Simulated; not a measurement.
Born–Oppenheimer molecular dynamics of H$_{2}$OSi (4 atoms, charge 0, multiplicity 1). It starts from a relaxed structure.

All numbers below come from UKS PBE0-D4/def2-SVP.

* ensemble: NVE (velocity Verlet)
* time step: 0.5 fs
* steps asked: 166
* starting velocities drawn for: 500 K
* masses: H 3.016 u
* seed: 286862

First frame:

```xyz
4
Properties=species:S:1:pos:R:3
O 0.067 -0.772 0.222
Si 0.233 0.869 -0.063
H 0.744 -1.126 0.811
H -0.989 0.968 -0.990
```

(1) What does the run give?

(2) What happens to the structure?

(3) How do temperature and energy run in time?

Answers

(1) All steps were run.

```
steps done                                               : 166
time covered                                             : 83 fs
mean temperature over the second half                    : 256 K
spread of the potential energy over the second half      : 6.6 meV per atom
mean potential energy of the second half above the start : 15.9 meV per atom
```

The conserved energy stayed within 0.23 meV per atom of its start (net change 0.084 meV per atom), so the integration is sound. The temperature averaged 0.51 of the 500 K drawn at the start: a run that starts near a minimum puts about half its kinetic energy into the potential. A run of 0.083 ps of so small a system gives no equilibrium averages.

(2) The same pairs are bonded in the first frame and the last. Pairs count as bonded within 1.25 times the sum of covalent radii (0.12 Å more for H–H). The details hang on the random start.

(3) 
```csv
time (fs),T (K),potential energy less start (eV),conserved less start (meV/atom)
0.0,500,0.000,0.00
6.5,336,0.043,0.02
13.0,259,0.063,0.07
19.5,274,0.059,0.05
26.0,328,0.045,0.13
32.5,186,0.082,0.17
39.0,67,0.113,0.19
45.5,88,0.107,0.23
52.0,203,0.078,0.19
58.5,258,0.063,0.16
65.0,130,0.096,0.15
71.5,283,0.056,0.04
78.0,359,0.037,0.07
```

Time of the run: 85 s on 1 CPU thread of a shared host.
